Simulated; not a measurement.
Input (BLYP/def2-TZVPD):

Input:
```yaml
crystal:
  periodic: [false, false, false]
  atoms:
    - {symbol: C, position_ang: [-0.00000000, -0.00000000, -0.62581252]}
    - {symbol: N, position_ang: [0.00000000, 0.00000000, 0.53641073]}
basis:
  gaussian:
    orbitals: def2-TZVPD
hamiltonian:
  xc: {name: BLYP}
magnetization: {spin_polarized: true, initial_magnetization: 1}
output: {forces: true}
```

End of the output:

```
integrals: 0.01 GiB planned
353 factors; their error is unknown
mean field: 0.14 GiB planned
mean field evaluation 1: about -2517.6452 eV, gradient 3.9e1 eV
mean field evaluation 2: about -2467.0599 eV, gradient 9.9e1 eV
mean field evaluation 4: about -2523.4988 eV, gradient 4.5e0 eV
mean field evaluation 8: about -2523.5967 eV, gradient 1.2e-1 eV
mean field evaluation 16: about -2523.5949 eV, gradient 1.0e-5 eV
mean field evaluation 32: about -2522.5090 eV, gradient 8.8e0 eV
mean field -2523.59487540 eV, -92.7404011169 hartree, gradient 1.3e-5 eV, S^2 0.754447; 4 other end points of the search recorded, 0 dependent functions left out
the calculation of the forces begins
reference -2523.59509960 eV, -92.7404093560 hartree; 7, 6 occupied and 67, 68 virtual orbitals, 353 factors
Total energy: -2523.59509960 eV, -92.7404093560 hartree
Atom 0 at    -0.000000    -0.000000    -0.625813 Å, force    -0.000000    -0.000000    -1.345330 eV/Å
Atom 1 at     0.000000     0.000000     0.536411 Å, force     0.000000     0.000000     1.345330 eV/Å
Dipole moment:     0.000000    -0.000000    -0.234525 e Å
```
